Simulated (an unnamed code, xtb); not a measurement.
PBE-D3(BJ) against CCSD(T) for [CH3O]+, multiplicity 1. Each level is taken at its own relaxed geometries (xtb for GFN1-xTB; the unnamed code for the rest; where no basis is named, def2-TZVP; correlated levels with the program's default frozen cores; DFT functionals carry a dispersion term only where D3 is named; B3LYP without a tag has the VWN-RPA local term).

The structure compared is the lowest at CCSD(T) among those that both levels reach and that pass the checks made (modes over 15 cm⁻¹, clear bonding, no singlet with degenerate open orbitals and, where defined, T1 under 0.022 for singlets or 0.03 for open shells and <S²> within 0.1 of the pure value). Its geometry at CCSD(T):

```xyz
5

C     -0.4106    -0.0037     0.0062
O      0.7352    -0.5059     0.0049
H     -1.2373    -0.7133     0.0407
H     -0.5612     1.0776    -0.0253
H      1.4740     0.1454    -0.0266
```
Charge +1, spin multiplicity 1.

| quantity | GFN1-xTB | B3LYP/6-31G* | HF/6-31G* | HF | PBE-D3(BJ) | B3LYP (VWN5)-D3(BJ) | MP2 | CCSD(T) | PBE-D3(BJ) − CCSD(T) |
|---|---|---|---|---|---|---|---|---|---|
| [CH][OH2+] (Cs) above C=[OH+] (Cs) (kcal/mol) | 59.3 | 83.1 | - | - | 82.1 | 80.5 | - | 79.3 | +2.7 |
| mean C–H bond (Å) | 1.097 | 1.093 | 1.078 | 1.080 | 1.100 | 1.091 | 1.088 | 1.091 | +0.009 |
| mean O–C bond (Å) | 1.226 | 1.252 | 1.232 | 1.226 | 1.254 | 1.245 | 1.247 | 1.251 | +0.003 |
| mean O–H bond (Å) | 0.990 | 0.989 | 0.965 | 0.960 | 0.994 | 0.985 | 0.986 | 0.985 | +0.009 |
| highest mode (cm⁻¹) | 3292 | 3529 | 3884 | 3908 | 3448 | 3553 | 3571 | 3579 | -131 |
| harmonic zero-point energy (kcal/mol) | 23.62 | 25.52 | 27.49 | 27.21 | 24.68 | 25.36 | 25.73 | 25.50 | -0.82 |

A dash: that level gave no like point that passes the checks.

Energy differences are electronic, without zero-point terms. The ab initio and DFT runs are restricted. Only some starts were tried; other isomers or loose complexes may lie lower. Modes are matched by rank, not by symmetry. 

CCSD(T) is a level with limits of its own, so these are differences from it and not errors. Differences are taken before rounding.
GFN1-xTB, B3LYP/6-31G*, PBE-D3(BJ), B3LYP (VWN5)-D3(BJ), CCSD(T): The multiplicity was held at 1; other spin states were not compared, and one may lie lower.
CCSD(T): The log notes that the restricted HF determinant, a minimum among restricted ones, is lowered by spin polarisation, as is common in HF with low-lying triplets, stretched bonds or diradicals.
Bonds are judged by distance (1.2 times the sum of covalent radii, 1.32 for bridging hydrogen, 1.5 where pieces are held stiffly; atoms across a flat four-ring of two O, N, S or halogen bridges, and doubly bridged s-block atoms, are not joined).
